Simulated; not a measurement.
Two isomers of C4H11N: A = `CC(C)(C)N`, B = `CC(C)CN`.

Computed with an electronic-structure code on PBE0-D4/def2-TZVP structures; ΔE is electronic, products minus reactants. CBS: MP2 limit from def2 TZ/QZ plus the TZ coupled-cluster correction, frozen cores. DFT in def2-TZVPP. B3LYP here is the variant with VWN-RPA as its local correlation; programs differ in this. One conformer a species, not always the lowest.

A:

```xyz
16

C     0.8255   -0.2853   -1.2330
C    -0.0263    0.1240   -0.0388
C     0.8687    0.4679    1.1445
C    -0.9683   -1.0200    0.3407
N    -0.7485    1.3417   -0.4115
H     1.5026    0.5246   -1.5107
H     0.1961   -0.5140   -2.0985
H     1.4159   -1.1759   -1.0058
H     0.2705    0.7853    2.0041
H     1.5458    1.2831    0.8829
H     1.4609   -0.3972    1.4517
H    -1.5961   -0.7366    1.1906
H    -0.4169   -1.9234    0.6172
H    -1.6262   -1.2713   -0.4964
H    -1.3378    1.6441    0.3566
H    -1.3660    1.1531   -1.1937
```

B:

```xyz
16

C    -1.4708   -0.0798   -0.0521
C    -0.0456    0.4448   -0.1239
C     0.3477    0.7571   -1.5595
C     0.9550   -0.5357    0.4926
N     0.7909   -0.8602    1.8967
H    -1.7837   -0.2717    0.9773
H    -2.1778    0.6354   -0.4795
H    -1.5661   -1.0155   -0.6135
H     0.0080    1.3759    0.4582
H    -0.3282    1.4886   -2.0091
H     0.3123   -0.1474   -2.1755
H     1.3632    1.1580   -1.6174
H     1.9660   -0.1357    0.3566
H     0.9237   -1.4736   -0.0758
H    -0.0945   -1.3207    2.0630
H     0.7998   -0.0196    2.4620
```

(1) Which is lower in electronic energy at CCSD(T)/CBS, and by how much? (Best estimate.)

(2) Give E(B) − E(A) in kcal/mol with CCSD/def2-TZVPP, BLYP-D4, B2PLYP, CCSD(T)/def2-TZVPP, HF/def2-TZVPP, LDA (SPW92), B3LYP. (Best estimate.)

(3) Does the order hold for the free energy at 298.15 K (harmonic terms from PBE0-D4)? (An estimate is asked.)

Largest T1 diagnostic: 0.009.

Answers

(1) The program gave: A, by 4.6 kcal/mol.

(2) The program gave: CCSD/def2-TZVPP 4.3, BLYP-D4 3.7, B2PLYP 3.8, CCSD(T)/def2-TZVPP 4.5, HF/def2-TZVPP 3.1, LDA (SPW92) 4.1, B3LYP 2.9. None reverses the order clearly.

(3) Computed: Yes: G(B) − G(A) = +4.8 kcal/mol, for one conformer each.

In def2-TZVPP, CCSD(T) changes the Hartree–Fock value by +1.5 kcal/mol (the triples alone add +0.3 kcal/mol) and MP2 changes it by +2.0 kcal/mol. The D4 term adds +0.7 kcal/mol with B3LYP and +0.4 kcal/mol with PBE0; it sums over pairs of atoms, weighted by their polarisabilities, and B3LYP, whose exchange is more repulsive, gets the larger term.

Wall-clock times of runs on species here (16 atoms): BLYP-D4/def2-TZVPP single point (2 runs), 2.7 to 3.2 s each; PBE0-D4/def2-TZVPP single point (2 runs), 3.5 to 6.5 s each; PBE0-D4/def2-TZVP relaxation (2 runs), 24 to 34 s each; PBE0-D4/def2-TZVP vibrational analysis (2 runs), 4.1 to 5.1 min each; CCSD(T)/def2-TZVPP single point (2 runs), 10 to 16 min each. They ran on 4 threads (processor not recorded). The program was a development build.
